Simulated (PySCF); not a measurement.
**2,2-dimethylthiirane (SMILES S1C(C)(C)C1)**

Cartesian coordinates in Å; atom numbers follow the order of the lines, from 1:
```xyz
13

C     1.4740    0.0123   -0.1150
C    -0.0297    0.0424   -0.1764
C    -0.6596    1.3359    0.2662
C    -0.7591   -1.2137    0.1034
S    -0.7804   -0.7464   -1.6403
H     1.8102    0.2024    0.9099
H     1.8615   -0.9542   -0.4381
H     1.9037    0.7844   -0.7568
H    -1.7470    1.2843    0.2069
H    -0.3225    2.1653   -0.3594
H    -0.3728    1.5570    1.2998
H    -0.1788   -2.1001    0.3386
H    -1.7147   -1.1459    0.6131
```

The calculation used quadratic response CAM-B3LYP/def2-TZVPD first hyperpolarisability, Taylor convention, gas phase (PySCF). Geometry: PBE0-D3(BJ)/def2-TZVP.

(1) Give the tensor of the second harmonic β(−2ω;ω,ω) at 1907 nm in the axes of these coordinates.

Results:

(1) In au, Taylor convention; rows are the first index (the induced dipole):
```
      xx     yy     zz     xy     xz     yz
x  +52.0   -9.7   +0.8   -5.7  +54.4  -15.6
y   -5.7   +7.0  +22.4   -9.7  -15.6  +41.3
z  +54.7  +41.6  +62.5  -15.6   +1.0  +22.7
```
Norm of βᵢ = ⅓ Σⱼ (βᵢⱼⱼ + βⱼᵢⱼ + βⱼⱼᵢ): 165.9 au, hyper-Rayleigh value 66.3 au.

Run time: the PySCF run behind this (13 atoms in its input) took 46 s of wall time on one thread of Arm Neoverse V1, with a peak memory of 0.99 GiB. The host was shared with other jobs.
